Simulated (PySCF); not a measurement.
# S2F2 (Thio-thionyl fluoride): levels of theory compared

Aim: a comparison of 5 runs (PBE/STO-6G, PBE0/STO-6G, MP2/STO-6G, CISD/STO-6G, CCSD(T)/STO-6G) of S2F2 (Thio-thionyl fluoride). 

The results are computed with PySCF 2.14.0.

8 further runs of the same task are left out: 8 set aside as unsound or not needed.

**1. The structure to begin with**

S2F2: 4 atoms, total charge 0, spin state singlet. SMILES: `FS(F)=S`. The F1–S2 distance was set to 2.409 Å, away from the relaxed value. At this shape a bond of the SMILES string is far longer than usual.

Bond lengths: S2–F3 1.606 Å, S2–S4 1.859 Å. Angles: F3–S2–S4 107.9°.

**2. The energy at PBE/STO-6G (run 1)**

calc.py

```python
from pyscf import gto, dft

mol = gto.M(
    atom='''
F    1.342841   0.550220   1.678211
S   -0.480890  -0.090070   0.240730
F    0.313460  -1.382440  -0.286190
S   -0.567510   1.135710  -1.153590
''',
    max_memory=1860,
    verbose=3,
    charge=0,
    basis='sto-6g',
)

mf = dft.RKS(mol)
mf.xc = 'pbe'
mf.grids.level = 5
mf.conv_tol = 1e-10
mf.kernel()
if not mf.converged:
    mf = mf.newton().run(mf.mo_coeff, mf.mo_occ)

e_final = mf.e_tot
print('Final energy', e_final)
```

On the command line:

```console
$ OMP_NUM_THREADS=1 python calc.py
```

The program printed:

```text
SCF not converged.
SCF energy = -991.497120857211
converged SCF energy = -991.497120872288
Final energy -991.497120872288
```

Wall time 22 s (1 thread of Arm Neoverse V1, shared host); peak memory 0.26 GiB.

**3. A single-point energy at PBE0/STO-6G (run 2)**

calc.py

```python
from pyscf import gto, dft

molecule = gto.M(
    atom='''
F      1.342841     0.550220     1.678211
S     -0.480890    -0.090070     0.240730
F      0.313460    -1.382440    -0.286190
S     -0.567510     1.135710    -1.153590
''',
    charge=0,
    verbose=3,
    max_memory=1860,
    spin=0,
    basis='sto-6g',
)

mf = dft.RKS(molecule, xc='pbe0')
mf.conv_tol = 1e-10
mf.grids.level = 5
mf.kernel()
if not mf.converged:
    mf = mf.newton().run(mf.mo_coeff, mf.mo_occ)

energy = mf.e_tot
print('Final energy', energy)
```

On the command line:

```console
$ OMP_NUM_THREADS=1 python calc.py
```

The program printed:

```text
converged SCF energy = -991.588045707928
Final energy -991.5880457079284
```

Wall time 12 s (1 thread of Arm Neoverse V1, shared host); peak memory 0.23 GiB.

**4. The energy at MP2/STO-6G (run 3)**

input.py

```python
from pyscf import gto, mp

mol = gto.Mole()
mol.atom = [
    ('F', (1.342841, 0.550220, 1.678211)),
    ('S', (-0.480890, -0.090070, 0.240730)),
    ('F', (0.313460, -1.382440, -0.286190)),
    ('S', (-0.567510, 1.135710, -1.153590)),
]
mol.basis = 'sto-6g'
mol.spin = 0
mol.charge = 0
mol.verbose = 3
mol.max_memory = 1860
mol.build()

mf = mol.RHF()
mf.conv_tol = 1e-10
mf.kernel()
if not mf.converged:
    mf = mf.newton().run(mf.mo_coeff, mf.mo_occ)

pt = mp.MP2(mf, frozen=12).run()
etot = pt.e_tot
print('Final energy', etot)
```

On the command line:

```console
$ OMP_NUM_THREADS=1 python input.py
```

The program printed:

```text
converged SCF energy = -989.948033552634
E(RMP2) = -990.141686053491  E_corr = -0.193652500857032
E(SCS-RMP2) = -990.165891740901  E_corr = -0.217858188267133
Final energy -990.1416860534912
```

It took 1.4 s on 1 thread of Arm Neoverse V1, shared host; peak memory 0.12 GiB.

Run 4 isn't shown in full; the table further down has it.

**5. A single-point energy at CCSD(T)/STO-6G (run 5)**

run.py

```python
from pyscf import gto, scf, cc

mol = gto.M(
    atom='''
F        1.342841       0.550220       1.678211
S       -0.480890      -0.090070       0.240730
F        0.313460      -1.382440      -0.286190
S       -0.567510       1.135710      -1.153590
''',
    verbose=3,
    basis='sto-6g',
    max_memory=1860,
)

calc0 = scf.RHF(mol)
calc0.conv_tol = 1e-10
calc0.kernel()
if not calc0.converged:
    calc0 = calc0.newton().run(calc0.mo_coeff, calc0.mo_occ)

mycc = cc.CCSD(calc0, frozen=12)
mycc.kernel()
e_t = mycc.ccsd_t()
e_tot = mycc.e_tot + e_t
print('E(%s) = %.9f' % ('CCSD(T)', e_tot))
```

On the command line:

```console
$ OMP_NUM_THREADS=1 python run.py
```

The program printed:

```text
converged SCF energy = -989.948033552634
E(CCSD) = -990.2002154135128  E_corr = -0.2521818608786079
CCSD(T) correction = -0.019492622642571
E(CCSD(T)) = -990.219708036
```

Wall time 1.7 s (1 thread of Arm Neoverse V1, shared host); peak memory 0.1 GiB.

**6. Overview of the runs**

| run | level | integration grid | frozen core orbitals | energy (Eh) | dipole moment (D) of the reference | HOMO energy (eV) | LUMO energy (eV) | wall time |
| --- | --- | --- | --- | --- | --- | --- | --- | --- |
| 1 | PBE/STO-6G | 5 | – | -991.497121 | 1.74 | -0.74 | -0.71 | 22 s |
| 2 | PBE0/STO-6G | 5 | – | -991.588046 | 1.73 | -3.35 | -0.48 | 12 s |
| 3 | MP2/STO-6G | – | 12 | -990.141686 | 1.81 | -5.21 | 1.89 | 1.4 s |
| 4 | CISD/STO-6G | – | 12 | -990.175589 | 1.81 | -5.21 | 1.89 | 1.6 s |
| 5 | CCSD(T)/STO-6G | – | 12 | -990.219708 | 1.81 | -5.21 | 1.89 | 1.7 s |

**7. Outcome**

| quantity | value |
| --- | --- |
| run 5: total energy | -990.21971 Eh |
| run 5: dipole moment (Hartree–Fock density) | 1.81 D |
| run 5: HOMO energy (Hartree–Fock orbitals) | -5.21 eV |
| run 5: LUMO energy (Hartree–Fock orbitals) | 1.89 eV |
| run 5: HOMO–LUMO gap (Hartree–Fock orbitals) | 7.10 eV |
| run 5: correlation energy (12 core orbitals frozen) | -271.7 mEh |
| run 5: (T) correction | -19.49 mEh |
| run 5: T1 diagnostic | 0.033 |

In words: Totals of different functionals can't be ranked against each other. In run 5 the T1 diagnostic is large, so a single reference may not serve. In runs 1, 2, 3, 4, 5 the basis is minimal, so the values are rough. All runs together took 38 s, the longest 22 s.
